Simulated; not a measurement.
## Molecular dynamics of C2H4NO, charge -1

input.yaml

```yaml
crystal:
  periodic: [false, false, false]
  atoms:
    - { symbol: C, position_ang: [-0.037377, 0.93094, -0.238328] }
    - { symbol: C, position_ang: [0.392442, -0.481177, 0.198523] }
    - { symbol: "N", position_ang: [1.489432, -0.939893, 0.535483] }
    - { symbol: O, position_ang: [-0.895273, -1.277222, 0.134184] }
    - { symbol: H, position_ang: [-0.485576, 0.934683, -1.261098] }
    - { symbol: H, position_ang: [-0.820461, 1.356696, 0.434353] }
    - { symbol: H, position_ang: [0.846653, 1.598483, -0.229529] }
    - { symbol: H, position_ang: [-0.489841, -2.12251, 0.426411] }
total_charge: -1
basis:
  gaussian: { orbitals: def2-SVP }
hamiltonian:
  xc: pbe
  dispersion: d4
md:
  timestep: 1.0
  n_steps: 150
  ensemble: nvt_nose_hoover
  temperature: 300.0
  initial_velocities: maxwell_boltzmann
  seed: 369903
  nose_hoover: { tau: 20.0, chain_length: 3 }
scf:
  lower_state_search: "off"
```

Launched with:

```bash
$ dft run input.yaml --threads 1 --pin off --max-ram 2048MiB --backend cpu --events-out ev --progress --plain --runs-dir out
```

It starts from a relaxed structure.

Output, in part (step lines, the closing report, with atoms numbered from 0):

```
md step     0: t =     0.00 fs  T =   300.0 K  F+E_penalty+E_count = -5664.23011010 eV  E_kin = 0.232668 eV  conserved = -5663.99744210 eV  (18 SCF iters)
[... lines left out ...]
Total energy: -5664.12091103 eV, -208.1526042013 hartree
Atom 0 at    -0.044412     0.910537    -0.223487 Å, force     1.550605     0.672588    -0.844115 eV/Å
Atom 1 at     0.430145    -0.469141     0.181001 Å, force     0.142402    -0.613671     0.957686 eV/Å
Atom 2 at     1.514385    -0.960434     0.527734 Å, force    -0.625581     0.326802    -0.438179 eV/Å
Atom 3 at    -0.934539    -1.251744     0.153717 Å, force     0.382793    -0.109104    -0.180887 eV/Å
Atom 4 at    -0.374102     0.882622    -1.275827 Å, force    -0.009440     0.061398    -0.493915 eV/Å
Atom 5 at    -0.911780     1.295261     0.280658 Å, force    -1.089532     0.187909     0.986742 eV/Å
Atom 6 at     0.766849     1.693363    -0.132054 Å, force    -0.292814    -0.549268    -0.077494 eV/Å
Atom 7 at    -0.519137    -2.123140     0.326953 Å, force    -0.058431     0.023346     0.090161 eV/Å
Dipole moment:    -0.510789     0.389160    -0.226709 e Å
```

The steps, from the saved trajectory:

| time (fs) | T (K) | potential energy less start (eV) | conserved less start (meV/atom) |
| --- | --- | --- | --- |
| 0.0 | 300 | 0.000 | 0.00 |
| 5.0 | 152 | 0.118 | 0.20 |
| 10.0 | 137 | 0.136 | 0.26 |
| 15.0 | 188 | 0.117 | 0.25 |
| 20.0 | 81 | 0.226 | 0.55 |
| 25.0 | 229 | 0.142 | 0.47 |
| 30.0 | 181 | 0.223 | 0.65 |
| 35.0 | 205 | 0.223 | 0.56 |
| 40.0 | 388 | 0.104 | 0.34 |
| 45.0 | 262 | 0.216 | 0.38 |
| 50.0 | 277 | 0.215 | 0.30 |
| 55.0 | 316 | 0.203 | 0.50 |
| 60.0 | 150 | 0.350 | 0.96 |
| 65.0 | 290 | 0.259 | 0.76 |
| 70.0 | 416 | 0.192 | 0.54 |
| 75.0 | 233 | 0.355 | 0.85 |
| 80.0 | 541 | 0.135 | 0.21 |
| 85.0 | 355 | 0.294 | 0.58 |
| 90.0 | 318 | 0.327 | 0.68 |
| 95.0 | 460 | 0.218 | 0.42 |
| 100.0 | 161 | 0.447 | 1.20 |
| 105.0 | 402 | 0.253 | 1.06 |
| 110.0 | 355 | 0.253 | 0.89 |
| 115.0 | 197 | 0.338 | 0.75 |
| 120.0 | 407 | 0.124 | 0.31 |
| 125.0 | 257 | 0.180 | 0.18 |
| 130.0 | 188 | 0.211 | 0.17 |
| 135.0 | 234 | 0.160 | 0.38 |
| 140.0 | 181 | 0.191 | 0.48 |
| 145.0 | 242 | 0.141 | 0.43 |
| 150.0 | 282 | 0.109 | 0.34 |

The run went to its last step. The conserved energy stayed within 1.2 meV per atom of its start (net change 0.34 meV per atom), so the integration is sound. A run of 0.15 ps of so small a system gives no equilibrium averages. Limits of this set-up: an anion without diffuse functions, the dipole of an ion depends on the origin.

The same pairs are bonded in the first frame and the last. Pairs count as bonded within 1.25 times the sum of covalent radii (0.12 Å more for H–H).

Last frame:

```xyz
8
Properties=species:S:1:pos:R:3
C -0.044 0.910 -0.224
C 0.430 -0.469 0.181
N 1.514 -0.960 0.528
O -0.934 -1.252 0.154
H -0.374 0.883 -1.276
H -0.912 1.295 0.281
H 0.767 1.693 -0.132
H -0.519 -2.123 0.327
```

Run time: 97 s on 1 thread of Intel(R) Xeon(R) Platinum 8559C (Emerald Rapids) (shared host), peak memory 0.24 GiB.
